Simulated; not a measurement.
in.yaml

```yaml
crystal:
  periodic: [false, false, false]
  atoms:
    - {symbol: H, position_ang: [0.000000, 0.000000, -1.145333]}
    - {symbol: H, position_ang: [0.000000, 0.000000, -0.216333]}
    - {symbol: Si, position_ang: [0.000000, 0.000000, 1.361667]}
basis:
  gaussian: {orbitals: cc-pVDZ, point_charges: [{charge: -0.50, position_ang: [2.613, -0.128, 0.447]}]}
magnetization: {spin_polarized: false, initial_magnetization: 2}
hamiltonian: {xc: pbe0}
correlation: {method: sc_nevpt2, electrons: outside_noble_gas, active_space: {window: {electrons: 4, orbitals: 4}}}
```

```sh
$ dft run in.yaml --threads 1 --pin off --events-out ev --progress --plain --max-ram 2393MiB
```

Question: One thing in this input was set wrong on purpose, beside settings that are merely unusual. What is the gravest fault, and what does the program do?

Answer: Active space on a functional. How the run ends: refused.
```
Error: invalid value for `correlation.active_space`: it starts from restricted Hartree–Fock orbitals; set hamiltonian.xc: hf without magnetization.spin_polarized
```

Time and hardware: the calculation behind this (3 atoms in its input) lasted 0.03 s of wall time on one thread of Arm Neoverse V2. The host was shared, so the time is rough. The program was a development build.
